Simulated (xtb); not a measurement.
**One shape, several levels: C3H6N2 (SMILES CN1C=NC1)**

Aim: a comparison of 3 runs (GFN-FF, GFN0-xTB, GFN1-xTB) of C3H6N2. 

The calculation is run with xtb 6.7.1.

3 further runs of the same task are left out: 3 set aside as unsound or not needed.

## Step 1: Starting point

C3H6N2: 11 atoms, total charge 0, spin state singlet. SMILES: `CN1C=NC1`. The shape was relaxed beforehand at GFN2-xTB.

Bond lengths: C1–N2 1.432 Å, N2–C3 1.365 Å, C3–N4 1.296 Å, N2–C5 1.466 Å, N4–C5 1.469 Å, C1–H6 1.098 Å, C1–H7 1.091 Å, C1–H8 1.090 Å, C3–H9 1.075 Å, C5–H10 1.089 Å, C5–H11 1.090 Å. Some angles: C1–N2–C3 133.3°, C1–N2–C5 130.5°, C3–N2–C5 85.0°, N2–C3–N4 99.6°, C3–N4–C5 87.4°, N2–C5–N4 87.6°, N2–C1–H6 112.4°, N2–C1–H7 109.1°, N2–C1–H8 108.6°, N2–C3–H9 129.1°.

## Step 2: Energy and forces at GFN-FF (run 1)

File start.xyz:

```xyz
11

C     -1.23293700     0.72095400    -0.12213100
N     -0.18038700    -0.24212000    -0.00034900
C      0.45642200    -0.80358200     1.06844400
N      1.62527000    -0.99846500     0.54478400
C      1.13075600    -0.30876600    -0.65367600
H     -0.90335800     1.73635200     0.13346800
H     -1.60077700     0.72015200    -1.14943900
H     -2.04460800     0.43627800     0.54676000
H      0.06015000    -1.06295000     2.03330500
H      1.60547700     0.65690600    -0.81902200
H      1.14939200    -0.91186000    -1.56164400
```

Run with:

```sh
$ xtb start.xyz -u 0 --gfnff --grad | tee out.txt
```

Standard output:

```text
* xtb version 6.7.1
[...]
         ::                     SUMMARY                     ::
         :::::::::::::::::::::::::::::::::::::::::::::::::::::
         :: total energy              -1.905263884889 Eh    ::
         :: gradient norm              0.097336927838 Eh/a0 ::
         ::.................................................::
         :: bond energy               -2.037243936766 Eh    ::
         :: angle energy               0.026709750416 Eh    ::
         :: torsion energy             0.006707640896 Eh    ::
         :: repulsion energy           0.122292553290 Eh    ::
         :: electrostat energy        -0.020525935592 Eh    ::
         :: dispersion energy         -0.004463535433 Eh    ::
         :: HB energy                  0.000000000000 Eh    ::
         :: XB energy                  0.000000000000 Eh    ::
         :: bonded atm energy          0.001259578301 Eh    ::
         :: external energy            0.000000000000 Eh    ::
         :: add. restraining           0.000000000000 Eh    ::
         :: total charge               0.000000000000 e     ::
[...]
molecular dipole:
                 x           y           z       tot (Debye)
 q only:       -0.586       0.479      -0.229       2.009
           -------------------------------------------------
          | TOTAL ENERGY               -1.905263884889 Eh   |
          | GRADIENT NORM               0.097336927838 Eh/α |
           -------------------------------------------------
########################################################################
[WARNING] Runtime exception occurred
-1- gfnff_setup: Could not read topology file.
########################################################################
[...]
```

Standard error:

```text
normal termination of xtb
```

Wall time 0.026 s (1 thread of Intel Xeon Platinum 8259CL at 2.50GHz (Skylake/Cascade Lake), shared host).

## Step 3: Energy and forces at GFN0-xTB (run 2)

File .CHRG:

```
0
```

File .UHF:

```
0
```

File input.xyz:

```xyz
11
C3H6N2
C     -1.23294     0.72095    -0.12213
N     -0.18039    -0.24212    -0.00035
C      0.45642    -0.80358     1.06844
N      1.62527    -0.99846     0.54478
C      1.13076    -0.30877    -0.65368
H     -0.90336     1.73635     0.13347
H     -1.60078     0.72015    -1.14944
H     -2.04461     0.43628     0.54676
H      0.06015    -1.06295     2.03330
H      1.60548     0.65691    -0.81902
H      1.14939    -0.91186    -1.56164
```

Run with:

```sh
$ xtb input.xyz --grad --gfn 0 > xtb.out 2> xtb.err
```

Standard output:

```text
* xtb version 6.7.1
[...]
          :  # basis functions                  32          :
[...]
          :  # electrons                        28          :
[...]
 Zeroth order Hamiltonian       ...        0 min,  0.000 sec ( 10.728%)
[...]
         ::                     SUMMARY                     ::
         :::::::::::::::::::::::::::::::::::::::::::::::::::::
         :: total energy             -15.572653039026 Eh    ::
         :: gradient norm              0.053078587836 Eh/a0 ::
         :: HOMO-LUMO gap              4.151633271069 eV    ::
         ::.................................................::
         :: H0 energy                -15.630935228301 Eh    ::
         :: repulsion energy           0.200159512843 Eh    ::
         :: electrostat energy        -0.080311796156 Eh    ::
         :: -> Gsolv                   0.000000000000 Eh    ::
         ::    -> Gsasa                0.000000000000 Eh    ::
         ::    -> Gshift               0.000000000000 Eh    ::
         :: dispersion energy         -0.002653803694 Eh    ::
         :: short-range corr.         -0.058911723718 Eh    ::
         :: add. restraining           0.000000000000 Eh    ::
         :: total charge               0.000000000000 e     ::
         :::::::::::::::::::::::::::::::::::::::::::::::::::::
[...]
        14        2.0000           -0.4196916             -11.4204 (HOMO)
        15                         -0.2671218              -7.2688 (LUMO)
[...]
     #   Z          covCN         q      C6AA      α(0)
     1   6 C        3.682    -0.022    23.658     7.044
     2   7 N        2.939    -0.701    37.604     9.182
     3   6 C        3.410     0.599    16.143     6.197
     4   7 N        2.031    -0.727    41.812     9.633
     5   6 C        4.324     0.562    14.713     5.516
     6   1 H        0.924     0.088     1.896     2.153
     7   1 H        0.924     0.102     1.770     2.081
     8   1 H        0.925     0.101     1.774     2.083
     9   1 H        0.926    -0.004     3.134     2.768
    10   1 H        0.925    -0.006     3.163     2.781
    11   1 H        0.925     0.007     2.935     2.679
[...]
          | TOTAL ENERGY              -15.572653039026 Eh   |
          | GRADIENT NORM               0.053078587836 Eh/α |
          | HOMO-LUMO GAP               4.151633271069 eV   |
           -------------------------------------------------
[...]
```

Standard error:

```text
normal termination of xtb
```

Run time: 0.055 s. Hardware: 1 thread of Intel Xeon Platinum 8259CL at 2.50GHz (Skylake/Cascade Lake), shared host.

## Step 4: Energy and forces at GFN1-xTB (run 3)

File detailed.inp:

```
$chrg 0
$spin 0
$end
```

File mol.xyz:

```xyz
11
start
C     -1.232937     0.720954    -0.122131
N     -0.180387    -0.242120    -0.000349
C      0.456422    -0.803582     1.068444
N      1.625270    -0.998465     0.544784
C      1.130756    -0.308766    -0.653676
H     -0.903358     1.736352     0.133468
H     -1.600777     0.720152    -1.149439
H     -2.044608     0.436278     0.546760
H      0.060150    -1.062950     2.033305
H      1.605477     0.656906    -0.819022
H      1.149392    -0.911860    -1.561644
```

Run with:

```sh
$ xtb mol.xyz --grad --gfn 1 --json -I detailed.inp | tee run.log
```

Standard output:

```text
* xtb version 6.7.1
[...]
          :  # basis functions                  32          :
[...]
          :  # electrons                        28          :
[...]
          :  Hamiltonian                  GFN1-xTB          :
[...]
          :  net charge                          0          :
          :  unpaired electrons                  0          :
[...]
   *** convergence criteria satisfied after 9 iterations ***
[...]
         ::                     SUMMARY                     ::
         :::::::::::::::::::::::::::::::::::::::::::::::::::::
         :: total energy             -15.895620821377 Eh    ::
         :: gradient norm              0.024335880133 Eh/a0 ::
         :: HOMO-LUMO gap              4.147679512249 eV    ::
         ::.................................................::
         :: SCC energy               -16.077063126007 Eh    ::
         :: -> electrostatic           0.035737159260 Eh    ::
         :: repulsion energy           0.184636906257 Eh    ::
         :: dispersion energy         -0.003194601628 Eh    ::
         :: halogen bond corr.         0.000000000000 Eh    ::
         :: add. restraining           0.000000000000 Eh    ::
         :: total charge               0.000000000000 e     ::
         :::::::::::::::::::::::::::::::::::::::::::::::::::::
[...]
        14        2.0000           -0.3893143             -10.5938 (HOMO)
        15                         -0.2368899              -6.4461 (LUMO)
[...]
     #   Z sym  total        # sym  WBO       # sym  WBO       # sym  WBO
 ---------------------------------------------------------------------------
     1   6 C    3.965 --     7 H    0.986     8 H    0.985     6 H    0.979
                             2 N    0.957
     2   7 N    3.274 --     3 C    1.169     1 C    0.957     5 C    0.941
                             4 N    0.179
     3   6 C    3.937 --     4 N    1.698     2 N    1.169     9 H    0.969
     4   7 N    2.951 --     3 C    1.698     5 C    1.004     2 N    0.179
     5   6 C    3.948 --     4 N    1.004    11 H    0.971    10 H    0.970
                             2 N    0.941
     6   1 H    1.005 --     1 C    0.979
     7   1 H    1.011 --     1 C    0.986
     8   1 H    1.007 --     1 C    0.985
     9   1 H    1.007 --     3 C    0.969
    10   1 H    1.014 --     5 C    0.970
[...]
          | TOTAL ENERGY              -15.895620821377 Eh   |
          | GRADIENT NORM               0.024335880133 Eh/α |
          | HOMO-LUMO GAP               4.147679512249 eV   |
           -------------------------------------------------
[...]
```

Standard error:

```text
normal termination of xtb
```

Wall time 0.059 s (1 thread of Intel Xeon Platinum 8259CL at 2.50GHz (Skylake/Cascade Lake), shared host).

## Step 5: The series

| run | level | energy (Eh) | dipole moment (D) | dispersion energy (kJ/mol) | largest force (eV/Å) | wall time |
| --- | --- | --- | --- | --- | --- | --- |
| 1 | GFN-FF | -1.905264 | 2.01 | -11.72 | 3.725 | 0.026 s |
| 2 | GFN0-xTB | -15.572653 | 5.50 | -6.97 | 2.034 | 0.055 s |
| 3 | GFN1-xTB | -15.895621 | 3.90 | -8.39 | 0.762 | 0.059 s |

## Step 6: Outcome

| quantity | value |
| --- | --- |
| run 3: total energy | -15.89562 Eh |
| run 3: dipole moment | 3.90 D |
| run 3: HOMO energy | -10.59 eV |
| run 3: LUMO energy | -6.45 eV |
| run 3: HOMO–LUMO gap | 4.15 eV |
| run 3: dispersion energy | -8.39 kJ/mol |
| run 3: largest force on an atom | 0.762 eV/Å |

What this shows: The dipole moment (its size) runs from 2.01 D (GFN-FF) to 5.50 D (GFN0-xTB). Force-field and semi-empirical energies have zeros of their own, so their totals don't compare. All runs together took 0.14 s, the longest 0.059 s.
